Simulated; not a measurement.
# How the smallest direct gap on the k points sampled of zinc-blende GaSb moves with the method

No measured gap is used here.

All levels are at the same measured cell.

Task: Put these levels in order of the smallest direct gap on the k points sampled that they give for zinc-blende GaSb, smallest first: B3LYP (VWN-RPA form), HSE06+SOC, Hartree–Fock, PBE, r²SCAN+SOC.

Result: PBE (0.11 eV), r²SCAN+SOC (0.33 eV), HSE06+SOC (0.67 eV), B3LYP (VWN-RPA form) (0.93 eV), Hartree–Fock (6.54 eV)

At these levels the smallest gap is indirect and lower: Hartree–Fock 6.01 eV. Computed values are for a static lattice. Spin–orbit coupling is included only where a level's name says +SOC; with heavier elements it mostly lowers gaps and can invert bands. Cutoffs and k meshes differ between the levels. The program's density-functional and Hartree–Fock values are scalar-relativistic unless marked +SOC, with PAW data made under PBE.
